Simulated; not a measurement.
A made-up structure of C$_{3}$H$_{5}$O (charge +1), singlet:

```
9
angstrom
C -0.5137 0.5200 -0.7284
C -0.1574 -0.3482 0.4983
C 1.2507 -0.4788 0.6542
O 2.3563 -0.5621 0.7492
H -0.1440 0.0706 -1.6486
H -1.6015 0.5648 -0.7689
H -0.1221 1.5303 -0.6219
H -0.5234 0.0783 1.4442
H 1.5315 -1.3256 0.0818
```

It is relaxed with PBE-D4/def2-SVP and then PBE0-D4/def2-TZVP. Atoms count as bonded within 1.22 times the sum of their covalent radii (H–H: 0.88 Å). The end point is not checked to be a true minimum.

Q: Does its bonding change? (A judgement: the text doesn't fix the answer.)

A: By the calculation: Yes. Formed: C2–H9; broken: C3–H9.

Where it ends: The first stage lowers the energy by 5.91 eV in 13 steps. It ends as C₃H₅O ([CH3][CH2][C][O]), total charge +1:
```tsv
atom	x (Å)	y (Å)	z (Å)
C1	-0.3871	0.4736	-0.7192
C2	0.1553	-0.4188	0.4190
C3	1.5581	-0.2533	0.5889
O4	2.6553	-0.1019	0.6967
H5	0.0708	0.2159	-1.6728
H6	-1.4580	0.2819	-0.7779
H7	-0.2282	1.5283	-0.5011
H8	-0.2927	-0.1843	1.3961
H9	0.0030	-1.4919	0.2300
```

Labels in which every atom is bracketed show which atoms are joined, not bond orders.

For scale, one of the runs: PBE0-D4/def2-TZVP relaxation, 154 basis functions, launched by `dft run in.yaml --threads 2 --pin off --events-out ev --progress --plain --max-ram 4352MiB`. The run took about 18 s on 2 CPU threads of an Arm Neoverse V1 (shared host).
